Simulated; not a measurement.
A run for the program: U-CCSD(T)/cc-pVDZ on H2, a point of a bond scan (R = 1.711 Å).

Input:
```yaml
crystal:
  periodic: [false, false, false]
  atoms:
    - {symbol: H, position_ang: [-0.00000000, -0.00000000, -0.37197904]}
    - {symbol: H, position_ang: [0.00000000, 0.00000000, 1.33912454]}
basis:
  gaussian:
    orbitals: cc-pVDZ
correlation: {method: ccsd_t, electrons: outside_noble_gas}
scf: {omitted_lower_state_checks: [cluster_reference]}
magnetization: {spin_polarized: true, initial_magnetization: 0}
```

Output:

```
WARN dft: RAYON_NUM_THREADS=2 ignored (pool sized by the plan → 2); use --threads N
Functional definition: HF
these checks for a lower state are left out or cut short: cluster_reference
integrals: 0.00 GiB planned
88 factors; integrals over basis functions are off by at most 3.8e-4 eV
mean field: 0.03 GiB planned
mean field evaluation 1: about -26.2493 eV, gradient 1.3e0 eV
mean field evaluation 2: about -26.2485 eV, gradient 1.3e0 eV
mean field evaluation 4: about -26.2635 eV, gradient 2.4e-4 eV
mean field evaluation 8: about -26.6284 eV, gradient 2.3e0 eV
mean field evaluation 16: about -27.4767 eV, gradient 1.8e-7 eV
mean field evaluation 32: about -27.4720 eV, gradient 4.3e-1 eV
mean field -27.47671377 eV, -1.0097506068 hartree, gradient 1.8e-7 eV, S^2 0.776703; 5 other end points of the search recorded, 0 dependent functions left out
reference -27.47671377 eV, -1.0097506068 hartree; 1, 1 occupied and 9, 9 virtual orbitals, 88 factors
second order -0.11182056 eV of doubles, -0.00000000 eV of singles
coupled cluster: 0.04 GiB planned
cycle   1  -0.15014276 eV  change   -3.8e-2 eV  update   3.1e-2
cycle   2  -0.21597451 eV  change   -6.6e-2 eV  update   2.9e-2
cycle   3  -0.42037781 eV  change   -2.0e-1 eV  update   2.6e-2
cycle   4  -0.85421046 eV  change   -4.3e-1 eV  update   1.9e-2
cycle   5  -0.71556493 eV  change    1.4e-1 eV  update   1.5e-2
cycle   6  -0.76975449 eV  change   -5.4e-2 eV  update   4.4e-3
cycle   7  -0.76810927 eV  change    1.6e-3 eV  update   1.2e-3
cycle   8  -0.77105610 eV  change   -2.9e-3 eV  update   2.9e-4
cycle   9  -0.77043472 eV  change    6.2e-4 eV  update   5.3e-5
cycle  10  -0.77062092 eV  change   -1.9e-4 eV  update   1.3e-5
cycle  11  -0.77059355 eV  change    2.7e-5 eV  update   2.6e-6
cycle  12  -0.77059361 eV  change   -5.9e-8 eV  update   2.0e-7
coupled cluster: 0.04 GiB planned
perturbative correction 0.00000000 eV, 0.0000000000 hartree
WARN: these amplitudes may be one of several solutions (largest doubles amplitude 0.50, level shift 0.00 eV)
Total energy: -28.24730738 eV, -1.0380693996 hartree
Checks for a lower state left out: cluster_reference
```

The run converged. Its determinant has ⟨S²⟩ = 0.78, a mixture of spin states.

Warnings raised: other roots.

Cost: very roughly 0.4 core-seconds.
